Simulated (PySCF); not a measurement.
Ranking problems on computed properties.

Species are written as SMILES; each is one conformer at its optimised geometry, gas phase, non-relativistic unless stated; the electronic structure was computed with PySCF and density fitting.

The conformers computed, where there is a choice (atom-mapped SMILES and torsion angles):
- `[H]/[N:5]=[CH:4]\[CH2:3][C:2]#[CH:1]`: C2–C3–C4–N5 131°
- `[NH2:1][SiH2:2][C@H:3]([SiH3:4])[SiH2:5][Cl:6]`: N1–Si2–C3–Si4 88°, Si2–C3–Si5–Cl6 -39°, H–N1–Si2–C3 70°, H–N1–Si2–C3 -87°
- `[CH3:1][S:2][BH:3][Br:4]`: C1–S2–B3–Br4 0°

(1) Rank by vertical ionisation energy, highest first (ΔSCF B3LYP/def2-SVPD at PBE0-D3(BJ)/def2-SVP geometries).
A. `N[SiH2][C@H]([SiH3])[SiH2]Cl`
B. `c1cc[nH]c1`
C. `CSBBr`
D. `C[Si@H]1[SiH2][Si@@H](Br)[SiH2]1`
E. `[H]/N=C\CC#C`
F. `[H][Ge]([H])([CH3])[O]C(C)=O`

(2) By how much do the two ends of that ranking differ?

(3) Rank by dipole moment, highest first (B3LYP/def2-SVPD at PBE0-D3(BJ)/def2-SVP geometries).
A. `c1[nH]ccc1`
B. `[SiH2]1[Si@H]([SiH2][Si@H]1Br)C`
C. `[H]/N=C\CC#C`
D. `C/C=C\C#N`
E. `CSBBr`

(4) Give the two extremes of that set in atomic units.

(5) Rank by HOMO energy, highest first (B3LYP/def2-SVPD at PBE0-D3(BJ)/def2-SVP geometries).
A. `[SiH2]1[Si@H]([SiH2][Si@H]1Br)C`
B. `C1=CNC=C1`
C. `C/C=C\C#N`
D. `[H][Ge]([H])([CH3])[O]C(C)=O`
E. `N(/C)=C\C#C`
F. `N[SiH2][C@H]([SiH3])[SiH2]Cl`

(6) Rank by HOMO–LUMO gap, highest first (B3LYP/def2-SVPD at PBE0-D3(BJ)/def2-SVP geometries).
A. `C[Si@H]1[SiH2][Si@@H](Br)[SiH2]1`
B. `[CH3][GeH2][O]C(C)=O`
C. `C(#C)C/C=N\[H]`
D. `C#C/C=N/C`

(7) Rank by lowest singlet excitation, lowest first (TDDFT B3LYP/def2-SVPD at PBE0-D3(BJ)/def2-SVP geometries).
A. `CSBBr`
B. `C/C=C\C#N`
C. `[CH3][GeH2][O]C(C)=O`
D. `c1cc[nH]c1`
E. `C[Si@H]1[SiH2][Si@@H](Br)[SiH2]1`

(8) Rank by lowest triplet excitation (Tamm–Dancoff), highest first (TDA B3LYP/def2-SVPD at PBE0-D3(BJ)/def2-SVP geometries).
A. `CSBBr`
B. `C[Si@H]1[SiH2][Si@@H](Br)[SiH2]1`
C. `N[SiH2][C@H]([SiH3])[SiH2]Cl`
D. `C#CC/C=N\[H]`
E. `[H][Ge]([H])([CH3])[O]C(C)=O`
F. `C/C=C\C#N`

(9) Give the two extremes of that set in kJ/mol.

Results:

(1) F (10.07 eV), C (9.82 eV), E (9.68 eV), A (9.31 eV), D (8.72 eV), B (8.29 eV).

(2) By 1.78 eV, between `[H][Ge]([H])([CH3])[O]C(C)=O` and `c1cc[nH]c1`.

(3) D (4.31 D), C (2.12 D), A (1.89 D), E (1.65 D), B (1.28 D).

(4) `C[Si@H]1[SiH2][Si@@H](Br)[SiH2]1`: 0.50 au; `C/C=C\C#N`: 1.69 au.

(5) B (-5.94 eV), A (-6.97 eV), F (-7.22 eV), E (-7.45 eV), D (-7.66 eV), C (-7.77 eV).

(6) B (7.67 eV), C (6.65 eV), D (5.84 eV), A (5.43 eV).

(7) E (4.39 eV), A (5.25 eV), D (5.45 eV), C (5.83 eV), B (6.08 eV).

(8) C (5.69 eV), E (5.34 eV), D (4.44 eV), A (4.29 eV), B (4.09 eV), F (3.69 eV).

(9) `C/C=C\C#N`: 356 kJ/mol; `N[SiH2][C@H]([SiH3])[SiH2]Cl`: 549 kJ/mol.

Run times: 8 timed runs behind this (TDDFT B3LYP/def2-SVPD; inputs of 8 to 16 atoms) took 19 s to 5.6 min of wall time each (median 65 s), on one thread of various Arm Neoverse and Intel Xeon processors (where recorded). Some hosts were shared, so the times are rough.
